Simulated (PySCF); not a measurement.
# CH3F (SMILES CF): levels of theory compared

Wanted: a comparison of 6 runs (B3LYP/STO-3G, M06-2X/STO-3G, SVWN5/STO-3G, wB97X-V/STO-3G, QCISD(T)/STO-3G, CISD/STO-3G) of CH3F. Input form: a Python script.

Program for the calculation: PySCF 2.14.0.

8 further runs of the same task are left out: 8 set aside as unsound or not needed.

## 1. Starting point

CH3F: 5 atoms, total charge 0, spin state singlet. As SMILES, `CF`. The C1–H3 distance was set to 3.058 Å, away from the relaxed value. At this shape a bond of the SMILES string is far longer than usual.

Bond lengths: C1–F2 1.376 Å, C1–H4 1.092 Å, C1–H5 1.092 Å. Angles: F2–C1–H4 109.1°, F2–C1–H5 109.1°, H4–C1–H5 109.9°.

## 2. The energy at B3LYP/STO-3G (run 1)

File calc.py:

```python
from pyscf import gto, dft

mol = gto.M(
    atom=[
    ('C', (1.511698, 1.220539, 0.126240)),
    ('F', (2.656498, 0.477139, -0.050160)),
    ('H', (-0.918700, -0.626900, -0.058000)),
    ('H', (1.457598, 1.983639, -0.653560)),
    ('H', (1.542598, 1.696139, 1.109140)),
],
    charge=0,
    max_memory=1860,
    verbose=3,
    spin=0,
    basis='sto-3g',
)

mf = dft.RKS(mol)
mf.xc = 'b3lyp'
mf.grids.level = 5
mf.conv_tol = 1e-10
mf.kernel()
if not mf.converged:
    mf = mf.newton().run(mf.mo_coeff, mf.mo_occ)

energy = mf.e_tot
print(f'total energy: {energy:.8f} hartree')
```

Run with:

```bash
$ OMP_NUM_THREADS=1 python calc.py
```

Standard output:

```text
converged SCF energy = -137.521276825374
total energy: -137.52127683 hartree
```

Run time: 6 s. Hardware: 1 thread of Intel Xeon Platinum 8488C (Sapphire Rapids), shared host; peak memory 0.17 GiB.

## 3. The energy at M06-2X/STO-3G (run 2)

File run.py:

```python
from pyscf import gto, dft

molecule = gto.Mole()
molecule.atom = [
    ('C', (1.511698, 1.220539, 0.126240)),
    ('F', (2.656498, 0.477139, -0.050160)),
    ('H', (-0.918700, -0.626900, -0.058000)),
    ('H', (1.457598, 1.983639, -0.653560)),
    ('H', (1.542598, 1.696139, 1.109140)),
]
molecule.basis = 'sto-3g'
molecule.verbose = 3
molecule.max_memory = 1860
molecule.spin = 0
molecule.build()

mf = dft.RKS(molecule, xc='m06-2x')
mf.grids.level = 5
mf.conv_tol = 1e-10
mf.kernel()
if not mf.converged:
    mf = mf.newton().run(mf.mo_coeff, mf.mo_occ)

e_final = mf.e_tot
print('E(%s) = %.9f' % ('M06-2X', e_final))
```

Run with:

```bash
$ OMP_NUM_THREADS=1 python run.py
```

Standard output:

```text
converged SCF energy = -137.483880812497
E(M06-2X) = -137.483880812
```

Wall time 3.6 s (1 thread of Intel Xeon Platinum 8488C (Sapphire Rapids), shared host); peak memory 0.18 GiB.

Runs 3 to 4 aren't shown in full; the table further down has their settings and results.

## 4. A single-point energy at QCISD(T)/STO-3G (run 5)

File job.py:

```python
from pyscf import gto, scf, cc

mol = gto.Mole()
mol.atom = '''
C      2.856695     2.306484     0.238559
F      5.020054     0.901662    -0.094789
H     -1.736091    -1.184669    -0.109604
H      2.754461     3.748534    -1.235049
H      2.915088     3.205238     2.095971
'''
mol.max_memory = 1860
mol.basis = 'sto-3g'
mol.unit = 'bohr'
mol.verbose = 3
mol.spin = 0
mol.build()

calc0 = scf.RHF(mol)
calc0.conv_tol = 1e-10
calc0.kernel()
if not calc0.converged:
    calc0 = calc0.newton().run(calc0.mo_coeff, calc0.mo_occ)

mycc = cc.QCISD(calc0, frozen=2)
mycc.kernel()
e_t = mycc.qcisd_t()
energy = mycc.e_tot + e_t
print(f'total energy: {energy:.8f} hartree')
```

Run with:

```bash
$ OMP_NUM_THREADS=1 python job.py
```

Standard output:

```text
converged SCF energy = -136.766846884084
E(QCISD) = -137.0662164651426  E_corr = -0.2993695810585472
QCISD(T) correction = -0.0146877349986389
total energy: -137.08090420 hartree
```

Run time: 0.97 s. Hardware: 1 thread of Intel Xeon Platinum 8488C (Sapphire Rapids), shared host; peak memory 0.1 GiB.

## 5. A single-point energy at CISD/STO-3G (run 6)

File run.py:

```python
from pyscf import gto, scf, ci

system = gto.M(
    atom='''
C      2.856695     2.306484     0.238559
F      5.020054     0.901662    -0.094789
H     -1.736091    -1.184669    -0.109604
H      2.754461     3.748534    -1.235049
H      2.915088     3.205238     2.095971
''',
    verbose=4,
    spin=0,
    max_memory=1860,
    basis='sto-3g',
    unit='bohr',
)

calc0 = scf.RHF(system)
calc0.conv_tol = 1e-10
calc0.kernel()
if not calc0.converged:
    calc0 = calc0.newton().run(calc0.mo_coeff, calc0.mo_occ)

cisd = ci.CISD(calc0, frozen=2)
cisd.kernel()
etot = cisd.e_tot
print('Final energy', etot)
```

Run with:

```bash
$ OMP_NUM_THREADS=1 python run.py
```

Standard output:

```text
PySCF version 2.14.0

[... 61 lines left out ...]
converged SCF energy = -136.766846884084
[... 1 line left out ...]
******** <class 'pyscf.ci.cisd.RCISD'> ********
CISD nocc = 7, nmo = 11
frozen orbitals 2
max_cycle = 50
direct = 0
conv_tol = 1e-09
max_cycle = 50
max_space = 12
lindep = 0
nroots = 1
Init t2, MP2 energy = -0.230066539418636
RCISD converged
E(RCISD) = -137.0375484049206  E_corr = -0.2707015208365346
Final energy -137.03754840492056
```

It took 1.1 s on 1 thread of Intel Xeon Platinum 8488C (Sapphire Rapids), shared host; peak memory 0.1 GiB.

## 6. The series

```
run            level  nlc grid  integration grid  energy (Eh)  dipole moment (D) of the reference  HOMO energy (eV)  LUMO energy (eV)  wall time
  1     B3LYP/STO-3G         –                 5  -137.521277                                1.64             -3.03             -1.30        6 s
  2    M06-2X/STO-3G         –                 5  -137.483881                                1.42             -3.87             -0.41      3.6 s
  3     SVWN5/STO-3G         –                 5  -136.491834                                1.58             -1.97             -1.24      2.5 s
  4   wB97X-V/STO-3G         1                 5  -137.455572                                1.65             -4.83              0.70       22 s
  5  QCISD(T)/STO-3G         –                 –  -137.080904                                1.35             -4.58              1.36     0.97 s
  6      CISD/STO-3G         –                 –  -137.037548                                1.35             -4.58              1.36      1.1 s
```

## 7. Results

| quantity | value |
| --- | --- |
| run 6: total energy | -137.03755 Eh |
| run 6: dipole moment (Hartree–Fock density) | 1.35 D |
| run 6: HOMO energy (Hartree–Fock orbitals) | -4.58 eV |
| run 6: LUMO energy (Hartree–Fock orbitals) | 1.36 eV |
| run 6: HOMO–LUMO gap (Hartree–Fock orbitals) | 5.94 eV |
| run 6: correlation energy (2 core orbitals frozen) | -270.7 mEh |

What this shows: Over runs 1, 2, 3, 4 the dipole moment (its size) runs from 1.42 D (M06-2X/STO-3G) to 1.65 D (wB97X-V/STO-3G). Over runs 1, 2, 3, 4 the HOMO–LUMO gap runs from 0.73 eV (SVWN5/STO-3G) to 5.53 eV (wB97X-V/STO-3G). Totals of different functionals can't be ranked against each other. In runs 1, 2, 3, 4, 5, 6 the basis is minimal, so the values are rough. In runs 1, 2, 3, 4, 5, 6 a closed-shell determinant meets a far-stretched bond, which it describes badly. All runs together took 36 s, the longest 22 s.
